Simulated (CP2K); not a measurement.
**C3H7F (2-fluoropropane) at PBE/TZV2P-MOLOPT-PBE-GTH (core potential)**

Aim: the energy change on altering one bond length of C3H7F (2-fluoropropane) at PBE/TZV2P-MOLOPT-PBE-GTH (core potential), from 2 runs. 

Program for the calculation: CP2K 2026.2.

1 further run of the same task is left out (set aside as unsound or not needed).

### Step 1. The structure to begin with

The species is C3H7F (11 atoms), meant as a singlet with charge 0. As SMILES, `CC(C)F`. The shape is that of a PBE0-D4/def2-TZVP optimisation.

Bond lengths: C1–C2 1.508 Å, C2–C3 1.508 Å, C2–F4 1.396 Å, C1–H5 1.091 Å, C1–H6 1.092 Å, C1–H7 1.092 Å, C2–H8 1.096 Å, C3–H9 1.092 Å, C3–H10 1.091 Å, C3–H11 1.092 Å. Some angles: C1–C2–C3 113.9°, C1–C2–F4 108.3°, C3–C2–F4 108.3°, C1–C2–H8 110.1°, C3–C2–H8 110.1°, F4–C2–H8 105.9°, C2–C1–H5 110.6°, C2–C1–H6 110.3°, C2–C1–H7 110.4°, C2–C3–H9 110.4°.

### Step 2. The energy at PBE/TZV2P-MOLOPT-PBE-GTH (core potential)

File gas.inp:

```
&GLOBAL
    PROJECT gas
    RUN_TYPE ENERGY
    PRINT_LEVEL MEDIUM
&END GLOBAL

&FORCE_EVAL
    METHOD Quickstep
    &DFT
        BASIS_SET_FILE_NAME BASIS_MOLOPT_UZH
        POTENTIAL_FILE_NAME POTENTIAL_UZH
        # Quickstep
        &QS
            METHOD GPW
            EPS_DEFAULT 1.0E-10
        &END QS
        &MGRID
            CUTOFF 400
            REL_CUTOFF 50
            NGRIDS 4
        &END MGRID
        &POISSON
            PERIODIC NONE
            POISSON_SOLVER MULTIPOLE
        &END POISSON
        &SCF
            SCF_GUESS ATOMIC
            EPS_SCF 1.0E-06
            MAX_SCF 150
            ADDED_MOS 5
            &DIAGONALIZATION
                ALGORITHM STANDARD
            &END DIAGONALIZATION
            &MIXING
                METHOD DIRECT_P_MIXING
                ALPHA 0.4
            &END MIXING
        &END SCF
        # exchange and correlation
        &XC
            &XC_FUNCTIONAL PBE
            &END XC_FUNCTIONAL
        &END XC
        # extra output
        &PRINT
            &MOMENTS
                PERIODIC F
                REFERENCE COM
                MAX_MOMENT 1
            &END MOMENTS
            &MO ON
                ENERGIES T
                OCCUPATION_NUMBERS T
                NDIGITS 6
                &EACH
                    QS_SCF 0
                &END EACH
                ADD_LAST NUMERIC
            &END MO
            &HIRSHFELD OFF
            &END HIRSHFELD
        &END PRINT
    &END DFT
    &SUBSYS
        &CELL
            ABC 10 10.6 10.1
            PERIODIC NONE
        &END CELL
        &COORD
            C     -0.234500     1.045100    -0.703000
            C     -0.479600    -0.306600    -0.081300
            C      0.626400    -0.766200     0.834700
            F     -0.614100    -1.242400    -1.108400
            H     -1.041900     1.303400    -1.390000
            H     -0.180600     1.814100     0.071000
            H      0.707700     1.043900    -1.256000
            H     -1.436600    -0.307200     0.453700
            H      1.578500    -0.788700     0.299400
            H      0.417300    -1.766700     1.216600
            H      0.722800    -0.085600     1.683800
        &END COORD
        &TOPOLOGY
            &CENTER_COORDINATES
            &END CENTER_COORDINATES
        &END TOPOLOGY
        &KIND C
            BASIS_SET TZV2P-MOLOPT-PBE-GTH-q4
            POTENTIAL GTH-PBE-q4
        &END KIND
        &KIND F
            BASIS_SET TZV2P-MOLOPT-PBE-GTH-q7
            POTENTIAL GTH-PBE-q7
        &END KIND
        &KIND H
            BASIS_SET TZV2P-MOLOPT-PBE-GTH-q1
            POTENTIAL GTH-PBE-q1
        &END KIND
    &END SUBSYS
&END FORCE_EVAL
```

Launch:

```console
$ OMP_NUM_THREADS=1 cp2k.psmp -i gas.inp -o gas.out
```

What it wrote:

```text
CP2K| version string:                                       CP2K version 2026.2
[...]
 GLOBAL| Method name                                                        CP2K
[...]
 GLOBAL| Run type                                                         ENERGY
[...]
 DFT| Spin restricted Kohn-Sham (RKS) calculation                            RKS
 DFT| Multiplicity                                                             1
[...]
 DFT| Charge                                                                   0
[...]
 FUNCTIONAL| PBE:
 QS| Method:                                                                 GPW
[...]
 QS| Density cutoff [a.u.]:                                                200.0
[...]
 QS| Relative density cutoff [a.u.]:                                        25.0
[...]
                             - Atoms:                                         11
[...]
                             - Spherical basis functions:                    214
[...]
 Number of electrons:                                                         26
[...]
     1 P_Mix/Diag. 0.40E+00    1.1     0.80231129       -45.0053457693 -4.50E+01
[...]
    13 DIIS/Diag.  0.76E-06    1.1     0.00000099       -45.4856957127 -3.69E-12
  *** SCF run converged in    13 steps ***
[...]
  Overlap energy of the core charge distribution:               0.00000212846197
  Self energy of the core charge distribution:               -114.19255099288578
  Core Hamiltonian energy:                                     34.28319820346961
  Hartree energy:                                              46.87603537630513
  Exchange-correlation energy:                                -12.45238042800660
  Total energy:                                               -45.48569571265567
[...]
                     Mulliken Population Analysis
 #  Atom  Element  Kind  Atomic population                           Net charge
       1     C        1          3.881382                              0.118618
       2     C        1          3.327020                              0.672980
       3     C        1          3.882289                              0.117711
       4     F        2          7.380801                             -0.380801
       5     H        3          1.052513                             -0.052513
       6     H        3          1.076880                             -0.076880
       7     H        3          1.071262                             -0.071262
       8     H        3          1.127594                             -0.127594
       9     H        3          1.070964                             -0.070964
      10     H        3          1.052457                             -0.052457
      11     H        3          1.076838                             -0.076838
 # Total charge                             26.000000                 -0.000000
[...]
  Dipole moment [Debye]
    X=  0.2932929E+00 Y=  0.1288294E+01 Z=  0.1352722E+01  Total=      1.8909199
 ENERGY| Total FORCE_EVAL ( QS ) energy [hartree]            -45.485695712655669
[...]
```

Run time: 17 s. Hardware: 1 thread of Arm Neoverse V2, shared host; peak memory 0.83 GiB.

### Step 3. The distorted shape

File molecule.xyz:

```xyz
11

C     -0.375854     1.045280    -0.620036
C     -0.620954    -0.306420     0.001664
C      0.485046    -0.766020     0.917664
F     -0.755454    -1.242220    -1.025436
H     -1.183254     1.303580    -1.307036
H     -0.321954     1.814280     0.153964
H      0.707700     1.043900    -1.256000
H     -1.577954    -0.307020     0.536664
H      1.437146    -0.788520     0.382364
H      0.275946    -1.766520     1.299564
H      0.581446    -0.085420     1.766764
```

File mol.inp:

```
&GLOBAL
 PROJECT mol
 RUN_TYPE ENERGY
 PRINT_LEVEL MEDIUM
&END GLOBAL

&FORCE_EVAL
 METHOD QS
 &DFT
  BASIS_SET_FILE_NAME BASIS_MOLOPT_UZH
  POTENTIAL_FILE_NAME POTENTIAL_UZH
  CHARGE 0
  MULTIPLICITY 1
  &QS
   METHOD GPW
   EPS_DEFAULT 1.0E-10
  &END QS
  &MGRID
   CUTOFF 400
   REL_CUTOFF 50
   NGRIDS 4
  &END MGRID
  &POISSON
   PERIODIC NONE
   POISSON_SOLVER MULTIPOLE
  &END POISSON
  &SCF
   SCF_GUESS ATOMIC
   EPS_SCF 1.0E-06
   MAX_SCF 100
   ADDED_MOS 5
   &DIAGONALIZATION
    ALGORITHM STANDARD
   &END DIAGONALIZATION
   &MIXING
    METHOD BROYDEN_MIXING
    ALPHA 0.4
    NBUFFER 4
   &END MIXING
  &END SCF
  &XC
   &XC_FUNCTIONAL PBE
   &END XC_FUNCTIONAL
  &END XC
  &PRINT
   &MOMENTS
    PERIODIC F
    REFERENCE COM
    MAX_MOMENT 1
   &END MOMENTS
   &MO ON
    ENERGIES T
    OCCUPATION_NUMBERS T
    NDIGITS 6
    &EACH
     QS_SCF 0
    &END EACH
    ADD_LAST NUMERIC
   &END MO
   &HIRSHFELD OFF
   &END HIRSHFELD
  &END PRINT
 &END DFT
 ! structure
 &SUBSYS
  &CELL
   ABC [angstrom] 10 10.6 10.1
   PERIODIC NONE
  &END CELL
  &TOPOLOGY
   COORD_FILE_NAME molecule.xyz
   COORD_FILE_FORMAT XYZ
   &CENTER_COORDINATES
   &END CENTER_COORDINATES
  &END TOPOLOGY
  &KIND C
   BASIS_SET TZV2P-MOLOPT-PBE-GTH-q4
   POTENTIAL GTH-PBE-q4
  &END KIND
  &KIND F
   BASIS_SET TZV2P-MOLOPT-PBE-GTH-q7
   POTENTIAL GTH-PBE-q7
  &END KIND
  &KIND H
   BASIS_SET TZV2P-MOLOPT-PBE-GTH-q1
   POTENTIAL GTH-PBE-q1
  &END KIND
 &END SUBSYS
&END FORCE_EVAL
```

Launch:

```console
$ OMP_NUM_THREADS=1 cp2k.psmp -i mol.inp > mol.out 2>&1
```

What it wrote:

```text
CP2K| version string:                                       CP2K version 2026.2
[...]
 GLOBAL| Method name                                                        CP2K
[...]
 GLOBAL| Run type                                                         ENERGY
[...]
 DFT| Spin restricted Kohn-Sham (RKS) calculation                            RKS
 DFT| Multiplicity                                                             1
[...]
 DFT| Charge                                                                   0
[...]
 FUNCTIONAL| PBE:
 QS| Method:                                                                 GPW
[...]
 QS| Density cutoff [a.u.]:                                                200.0
[...]
 QS| Relative density cutoff [a.u.]:                                        25.0
[...]
                             - Atoms:                                         11
[...]
                             - Spherical basis functions:                    214
[...]
 Number of electrons:                                                         26
[...]
     1 NoMix/Diag. 0.40E+00    1.0     0.80085270       -44.9872017478 -4.50E+01
[...]
    22 Broy./Diag. 0.40E+00    1.3     0.00000070       -45.4749343248  7.57E-07
  *** SCF run converged in    22 steps ***
[...]
  Overlap energy of the core charge distribution:               0.00000183051632
  Self energy of the core charge distribution:               -114.19255099288578
  Core Hamiltonian energy:                                     34.13987906889458
  Hartree energy:                                              46.97994957980244
  Exchange-correlation energy:                                -12.40221381110652
  Total energy:                                               -45.47493432477897
[...]
                     Mulliken Population Analysis
 #  Atom  Element  Kind  Atomic population                           Net charge
       1     C        1          3.860807                              0.139193
       2     C        1          3.353839                              0.646161
       3     C        1          3.882370                              0.117630
       4     F        2          7.377625                             -0.377625
       5     H        3          1.047900                             -0.047900
       6     H        3          1.072623                             -0.072623
       7     H        3          1.082134                             -0.082134
       8     H        3          1.126428                             -0.126428
       9     H        3          1.066622                             -0.066622
      10     H        3          1.053496                             -0.053496
      11     H        3          1.076157                             -0.076157
 # Total charge                             26.000000                 -0.000000
[...]
  Dipole moment [Debye]
    X=  0.1966631E+00 Y=  0.1259310E+01 Z=  0.1416306E+01  Total=      1.9053766
 ENERGY| Total FORCE_EVAL ( QS ) energy [hartree]            -45.474934324778971
[...]
```

Wall time 29 s (1 thread of Arm Neoverse V2, shared host); peak memory 1.2 GiB.

### Step 4. Summary of results

At PBE/TZV2P-MOLOPT-PBE-GTH (core potential):

| quantity | value |
| --- | --- |
| first shape: total energy | -45.48570 Eh |
| first shape: dipole moment | 1.89 D |
| first shape: HOMO energy | -7.51 eV |
| first shape: LUMO energy | 1.18 eV |
| first shape: HOMO–LUMO gap | 8.69 eV |
| distorted shape: total energy | -45.47493 Eh |
| distorted shape: dipole moment | 1.91 D |
| distorted shape: HOMO energy | -7.52 eV |
| distorted shape: LUMO energy | 1.11 eV |
| distorted shape: HOMO–LUMO gap | 8.62 eV |
| energy change with the C1–H7 bond stretched from 1.092 to 1.256 Å | 0.293 eV |

What this shows: With the C1–H7 bond stretched from 1.092 to 1.256 Å the energy rises by 0.29 eV (6.8 kcal/mol). The first shape isn't relaxed at this level, so the change isn't measured from a minimum.
